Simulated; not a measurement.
Program: an electronic-structure code.

The input (input.yaml):

```yaml
crystal:
  periodic: [false, false, false]
  atoms:
    - { symbol: Si, position_ang: [0.180047, -0.031301, 0.13545] }
    - { symbol: H, position_ang: [0.579522, -0.277213, 1.561086] }
    - { symbol: H, position_ang: [1.424946, 0.217545, -0.66499] }
    - { symbol: H, position_ang: [-0.663451, 1.209157, 0.090882] }
    - { symbol: C, position_ang: [-0.771146, -1.506614, -0.554146] }
    - { symbol: H, position_ang: [-1.679332, -1.694948, 0.038521] }
    - { symbol: H, position_ang: [-1.072671, -1.321227, -1.596363] }
    - { symbol: H, position_ang: [-0.150514, -2.415398, -0.531639] }
basis:
  gaussian: { orbitals: cc-pVDZ }
hamiltonian:
  xc: pbe0
neb:
  order_check: false
  images: 9
  f_tol: 0.05
  max_iterations: 8
  final_atoms:
    - { symbol: Si, position_ang: [0.26524209, 0.14385063, -0.76491095] }
    - { symbol: H, position_ang: [0.62746741, -0.03237592, 1.1024281] }
    - { symbol: H, position_ang: [1.33245088, -0.0768143, 0.68576146] }
    - { symbol: H, position_ang: [-0.65819304, 1.0626974, 0.04750542] }
    - { symbol: C, position_ang: [-0.7561052, -1.48629653, -0.62423794] }
    - { symbol: H, position_ang: [-1.25868608, -1.68498624, 0.33312547] }
    - { symbol: H, position_ang: [-1.54885939, -1.38268353, -1.38851869] }
    - { symbol: H, position_ang: [-0.15591568, -2.36339051, -0.91235187] }
  initial_path:
    images:
      - { positions_ang: [[0.180047, -0.031301, 0.13545], [0.579522, -0.277213, 1.561086], [1.424946, 0.217545, -0.66499], [-0.663451, 1.209157, 0.090882], [-0.771146, -1.506614, -0.554146], [-1.679332, -1.694948, 0.038521], [-1.072671, -1.321227, -1.596363], [-0.150514, -2.415398, -0.531639]] }
      - { positions_ang: [[0.1446398, -0.02490023, 0.10693859], [0.66190589, -0.21945942, 1.51415869], [1.4562569, 0.17350144, -0.43061271], [-0.66538652, 1.20532415, -0.03014175], [-0.79336548, -1.51080882, -0.56681787], [-1.62187302, -1.76102137, 0.07753668], [-1.18498572, -1.30496245, -1.55340827], [-0.14979085, -2.3776723, -0.63885235]] }
      - { positions_ang: [[0.1092326, -0.01849945, 0.07842717], [0.74428979, -0.16170584, 1.46723137], [1.48756779, 0.12945787, -0.19623541], [-0.66732204, 1.2014913, -0.1511655], [-0.81558496, -1.51500364, -0.57948975], [-1.56441404, -1.82709475, 0.11655235], [-1.29730043, -1.28869789, -1.51045353], [-0.14906769, -2.33994661, -0.7460657]] }
      - { positions_ang: [[0.07382539, -0.01209868, 0.04991576], [0.82667368, -0.10395226, 1.42030406], [1.51887869, 0.08541431, 0.03814188], [-0.66925756, 1.19765845, -0.27218925], [-0.83780444, -1.51919847, -0.59216162], [-1.50695507, -1.89316812, 0.15556803], [-1.40961515, -1.27243334, -1.4674988], [-0.14834454, -2.30222091, -0.85327905]] }
      - { positions_ang: [[0.03841819, -0.0056979, 0.02140435], [0.90905757, -0.04619868, 1.37337675], [1.55018958, 0.04137075, 0.27251917], [-0.67119309, 1.1938256, -0.393213], [-0.86002392, -1.52339329, -0.60483349], [-1.44949609, -1.95924149, 0.1945837], [-1.52192987, -1.25616878, -1.42454407], [-0.14762138, -2.26449521, -0.9604924]] }
      - { positions_ang: [[0.00301099, 0.00070287, -0.00710707], [0.99144147, 0.01155491, 1.32644943], [1.58150048, -0.00267282, 0.50689646], [-0.67312861, 1.18999275, -0.51423675], [-0.8822434, -1.52758811, -0.61750537], [-1.39203711, -2.02531486, 0.23359938], [-1.63424459, -1.23990423, -1.38158933], [-0.14689823, -2.22676951, -1.06770576]] }
      - { positions_ang: [[0.05545721, 0.02933242, -0.15866784], [0.91864665, 0.00276874, 1.28164517], [1.53169056, -0.01750111, 0.54266946], [-0.67014149, 1.16453368, -0.40188832], [-0.85701576, -1.51932979, -0.61885188], [-1.3653669, -1.95724914, 0.2535046], [-1.61716755, -1.26846009, -1.3829752], [-0.14870172, -2.25409371, -1.03663498]] }
      - { positions_ang: [[0.10790343, 0.05796197, -0.31022862], [0.84585184, -0.00601742, 1.2368409], [1.48188064, -0.03232941, 0.57844246], [-0.66715438, 1.13907461, -0.28953988], [-0.83178812, -1.51107148, -0.62019839], [-1.3386967, -1.88918341, 0.27340982], [-1.60009051, -1.29701595, -1.38436108], [-0.15050521, -2.28141791, -1.0055642]] }
      - { positions_ang: [[0.16034965, 0.08659152, -0.4617894], [0.77305703, -0.01480359, 1.19203663], [1.43207072, -0.04715771, 0.61421546], [-0.66416726, 1.11361554, -0.17719145], [-0.80656048, -1.50281316, -0.62154491], [-1.31202649, -1.82111769, 0.29331503], [-1.58301347, -1.32557181, -1.38574695], [-0.1523087, -2.30874211, -0.97449343]] }
      - { positions_ang: [[0.21279587, 0.11522108, -0.61335018], [0.70026222, -0.02358975, 1.14723236], [1.3822608, -0.061986, 0.64998846], [-0.66118015, 1.08815647, -0.06484301], [-0.78133284, -1.49455485, -0.62289142], [-1.28535629, -1.75305196, 0.31322025], [-1.56593643, -1.35412767, -1.38713282], [-0.15411219, -2.33606631, -0.94342265]] }
      - { positions_ang: [[0.26524209, 0.14385063, -0.76491095], [0.62746741, -0.03237592, 1.1024281], [1.33245088, -0.0768143, 0.68576146], [-0.65819304, 1.0626974, 0.04750542], [-0.7561052, -1.48629653, -0.62423794], [-1.25868608, -1.68498624, 0.33312547], [-1.54885939, -1.38268353, -1.38851869], [-0.15591568, -2.36339051, -0.91235187]] }
  spring: -5.0
```

Run as:

```bash
$ dft run input.yaml --threads 1 --pin off --max-ram 2048MiB --backend cpu --events-out ev --progress --plain --runs-dir out
```

Task: What happens when this is run?

Result: The input was rejected before any iteration.

```
Error: invalid value for `neb.spring`: must be finite and > 0; got -5 eV/Å²
```

The PBE0/cc-pVDZ path search behind this (8 atoms in its input) lasted 0.02 s of wall time on one thread of Arm Neoverse V2. The host was shared, and the program was a development build.
